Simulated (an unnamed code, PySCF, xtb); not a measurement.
Homolysis of single bonds, series allenyl-X. Isolated molecules, 0 K electronic values unless said otherwise. One relaxed conformer stands for each flexible species; it need not be the lowest. Strings in code marks are SMILES.

Quantity: homolytic bond dissociation enthalpy at 298 K (no spin–orbit term), in kcal/mol. The restricted reference of `C=C=CBr` is unstable towards unrestricted orbitals. Thermal and zero-point terms are GFN2-xTB rigid-rotor harmonic values (xtb).

Level 1: frozen-core MP2/def2-TZVPP // B3LYP-D3(BJ)/def2-TZVP (unnamed code)
Level 2: B3LYP/3-21G // B3LYP-D3(BJ)/def2-TZVP (PySCF)
Level 3: PBE/6-31G* // B3LYP-D3(BJ)/def2-TZVP (PySCF)
Level 4: HF/def2-TZVPP // B3LYP-D3(BJ)/def2-TZVP (unnamed code)

```
species                                                        level 1  level 2  level 3  level 4
-------------------------------------------------------------  -------  -------  -------  -------
C–Ge bond of `C=C=[CH][GeH3]`, giving `[CH]=C=C` and `[GeH3]`     78.9     76.0     68.0     41.4
C–O bond of `C=C=COC`, giving `C[O]` and `[CH]=C=C`               89.5     72.6        …     33.6
C–C bond of `C=C=CCC`, giving `[CH2]C=C=C` and `[CH3]`            89.7        …     76.9     42.5
C–Br bond of `C=C=CBr`, giving `[Br]` and `[CH]=C=C`                 …     58.0        …     25.1
C–O bond of `C=C=CCO`, giving `[CH2]C=C=C` and `[OH]`                …     75.9     84.2     39.6
```

### Question
Some entries are withheld; supply them.

### Answer

- C–O bond of `C=C=COC`, giving `C[O]` and `[CH]=C=C`, level 3: 78.4
- C–C bond of `C=C=CCC`, giving `[CH2]C=C=C` and `[CH3]`, level 2: 74.6
- C–Br bond of `C=C=CBr`, giving `[Br]` and `[CH]=C=C`, level 1: 71.4
- C–Br bond of `C=C=CBr`, giving `[Br]` and `[CH]=C=C`, level 3: 66.8
- C–O bond of `C=C=CCO`, giving `[CH2]C=C=C` and `[OH]`, level 1: 97.1
